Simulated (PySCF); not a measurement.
## Vertical excitation energies

C4H5O (charge +1).
SMILES: `C(=C)CC#[O+]`

Computed, not measured: TDDFT PBE0/def2-SVPD, vertical, gas phase, core orbitals frozen in the response (PySCF). One conformer (not necessarily the lowest) at the PBE0-D3(BJ)/def2-SVP geometry, without solvent, vibrations or thermal averaging. Torsions of this conformer, `[CH2:1]=[CH:2][CH2:3][C:4]#[O+:5]`: C1–C2–C3–C4 98°.

```csv
state,E (eV),λ (nm),f,"main configurations (H = HOMO, L = LUMO)"
S1,4.30,288.4,0.0068,"H→L (69%), H→L+1 (31%)"
S2,4.48,276.9,0.059,"H→L+1 (68%), H→L (30%)"
S3,6.53,190.0,0.021,H-1→L (91%)
S4,6.65,186.5,0.025,H-1→L+1 (91%)
S5,7.52,164.8,0.0085,H→L+3 (98%)
S6,7.60,163.0,0.0042,H-2→L (90%)
S7,7.94,156.1,0.307,H→L+2 (86%)
S8,8.05,154.0,0.056,H-2→L+1 (80%)
S9,8.60,144.2,0.043,H-1→L+2 (92%)
S10,8.79,141.1,0.0025,H-3→L+1 (76%)
```

Triplets (Tamm–Dancoff): T1 3.62 eV, H→L (76%), H→L+2 (13%), H→L+1 (10%); T2 4.20 eV, H→L+1 (89%), H→L (10%); T3 4.97 eV, H→L+2 (84%), H→L (13%); T4 6.15 eV, H-1→L (86%), H-1→L+1 (9%).

The lowest singlet comes at 288 nm (415 kJ/mol) in the ultraviolet; it is weak; its leading configuration is HOMO→LUMO (69%). The most intense listed level is S7 at 7.94 eV (156 nm, f = 0.307), 3.64 eV above S1. Löwdin shares by element: HOMO carbon 86% or more; LUMO carbon 58% or more, oxygen 32%. Orbital energies (eV): HOMO-3 -18.23, HOMO-2 -16.99, HOMO-1 -15.63, HOMO -13.39, LUMO -7.90, LUMO+1 -7.76, LUMO+2 -5.13. Weighted by f, the mean energy of these states is 7.45 eV. The listed states span 4.49 eV, and the widest gap between neighbours is 2.05 eV (S2 to S3). All these states lie below the vertical ionisation energy of 15.73 eV (ΔSCF). Singlets were solved by full linear response, triplets in the Tamm–Dancoff approximation.

Hardware: Arm Neoverse N1, one thread, no GPU (shared host). Cost: 51 s of wall time.
